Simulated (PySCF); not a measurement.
ClNa, charge -1, doublet, at the geometry of the source list (a state made from the parent by changing its charge; the spin is typed, not shown lowest) (in this run its highest filled SCF level lies above zero, so its values depend strongly on the basis, on diffuse functions most of all). Base run: B3LYP/6-31G* in PySCF.

The PySCF input:
```python
from pyscf import gto, scf, dft

mol = gto.M(
    atom='''
Na   -0.689200   -0.608700   -0.647300
Cl    0.689200    0.608700    0.647300
''',
    basis='6-31g*',
    charge=-1,
    spin=1,
    verbose=4,
)

mf = dft.UKS(mol)
mf.xc = 'b3lyp'
mf.kernel()
mo_i, mo_e, stable_i, stable_e = mf.stability(internal=True, external=False, return_status=True, nroots=6, tol=1e-6)
print('internally stable:', stable_i, ' externally stable:', stable_e)
if not stable_i:
    umf = mf.copy()
    umf.scf_summary = {}
    umf.kernel(umf.make_rdm1(mo_i, mf.mo_occ))
```

The bond that is stretched is that between atoms 1 and 2. A test that says stable can miss a lower solution.

Variants of this job, named by their change:

```tsv
change	ΔE vs base (kcal/mol)	<S^2>	stability test says
base	0.000	0.750	internally stable (external not tested)
bond × 1.25	-2.20	0.750	internally stable (external not tested)
bond × 1.5	6.73	0.750	internally stable (external not tested)
bond × 1.8	15.40	0.750	internally stable (external not tested)
bond × 2.2	22.13	0.750	internally stable (external not tested)
bond × 3.0	27.39	0.751	internally stable (external not tested)
```

On stretching, the SCF can end on different states; <S^2> shows the spin contamination of each.
